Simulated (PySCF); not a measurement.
Level of theory: PBE-D3(BJ)/def2-TZVP // PBE0-D3(BJ)/def2-TZVP (PySCF 2.14.0). All species are isolated molecules in the gas phase. Excitations are Tamm–Dancoff values on a coarser integration grid. The basis has no diffuse functions, so Rydberg states are missing or too high.

Reference species (SMILES): `C=C=CC` (neutral, multiplicity 1).

```
Property                  Value
----------------------  -------
S1 oscillator strength    0.000
S1 excitation (TDA)     5.52 eV
```

Changed species: `C=C=C` (X = H; the reference has X = methyl).

Question: Give the shifts of the S1 oscillator strength and S1 excitation (TDA).

Answer: the S1 oscillator strength hardly moves; the S1 excitation (TDA) goes up by 0.34 eV, to 5.86 eV.
